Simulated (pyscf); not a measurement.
# Four-centre exchange: `[CH]#[CH]` + `[Cl][Cl]` → `[CH]#[C][Cl]` + `[ClH]`

Gas phase, singlet surface, charge 0. Bonds broken: C1–H3, Cl5–Cl6. Bonds formed: C1–Cl6, H3–Cl5. PySCF, gas phase, ωB97X-D3(BJ)/def2-SVP geometries. Correlated levels are frozen-core, on RHF or UHF. ΔMP2 is the change of the MP2 total energy from the triple- to the quadruple-zeta basis.

Transition state (Å):

```xyz
6

C     -0.0988     0.1959    -0.3519
C     -0.0575     0.1433    -1.6267
H     -0.6364     0.0214     0.6089
H     -0.1768     0.0338    -2.6968
Cl     0.6734     0.6764     2.4920
Cl     1.4674     0.8711    -0.0870
```

One imaginary mode, 199i cm⁻¹; descent along it reached the two sides named.

```json
[
 {"bond": "C1–H3", "change": "breaks", "reactant side (Å)": "1.077", "saddle": "1.115", "product side": "2.475"},
 {"bond": "Cl5–Cl6", "change": "breaks", "reactant side (Å)": "2.030", "saddle": "2.7", "product side": "4.5"},
 {"bond": "C1–Cl6", "change": "forms", "reactant side (Å)": "3.1", "saddle": "1.726", "product side": "1.644"},
 {"bond": "H3–Cl5", "change": "forms", "reactant side (Å)": "5.3", "saddle": "2.386", "product side": "1.288"}
]
```

Electronic energies relative to the separated reactants (kcal/mol):

```json
[
 {"level": "ωB97X-D3(BJ)/def2-TZVP", "barrier": "57.2", "reaction energy": "-21.8", "reverse barrier": "79.0"},
 {"level": "PBE/def2-TZVP", "barrier": "34.6", "reaction energy": "-21.4", "reverse barrier": "56.0"},
 {"level": "r²SCAN/def2-TZVP", "barrier": "37.7", "reaction energy": "-22.9", "reverse barrier": "60.6"},
 {"level": "B3LYP-D3(BJ)/def2-TZVP", "barrier": "44.4", "reaction energy": "-20.2", "reverse barrier": "64.6"},
 {"level": "PBE0-D3(BJ)/def2-TZVP", "barrier": "44.0", "reaction energy": "-23.0", "reverse barrier": "67.0"},
 {"level": "M06-2X/def2-TZVP", "barrier": "56.3", "reaction energy": "-21.4", "reverse barrier": "77.7"},
 {"level": "ωB97M-D3(BJ)/def2-TZVP", "barrier": "57.3", "reaction energy": "-20.9", "reverse barrier": "78.2"},
 {"level": "HF/def2-TZVP", "barrier": "74.2", "reaction energy": "-21.6", "reverse barrier": "95.8"},
 {"level": "MP2/def2-QZVPP", "barrier": "61.0", "reaction energy": "-24.7", "reverse barrier": "85.7"},
 {"level": "CCSD/def2-TZVPP", "barrier": "60.5", "reaction energy": "-22.9", "reverse barrier": "83.4"},
 {"level": "CCSD(T)/def2-TZVPP", "barrier": "46.0", "reaction energy": "-22.9", "reverse barrier": "68.9"},
 {"level": "CCSD(T)/def2-TZVPP + ΔMP2(QZVPP)", "barrier": "44.6", "reaction energy": "-21.6", "reverse barrier": "66.1"}
]
```

With CCSD(T)/def2-TZVPP + ΔMP2(QZVPP) energies and thermal terms (ideal gas, 1 atm, RRHO with modes under 100 cm⁻¹ raised to 100, one conformer, R ln 2 for rigid chiral ones), in kcal/mol:

| T (K) | ΔH‡ | ΔG‡ | ΔH | ΔG |
|---|---|---|---|---|
| 298 | 43.8 | 52.1 | -22.6 | -22.8 |
| 600 | 43.7 | 60.5 | -22.3 | -23.2 |
| 900 | 43.7 | 68.9 | -22.2 | -23.6 |
| 1200 | 43.7 | 77.3 | -22.1 | -24.1 |

This is the saddle that the search found; another between the same sides may lie lower. One closed-shell reference is unstable to symmetry breaking; treat the single-reference values with care. The CCSD(T) − MP2 part came from the unnamed code, without density fitting, on the same reference. The largest closed-shell T1 diagnostic is 0.078, which may signal static correlation.
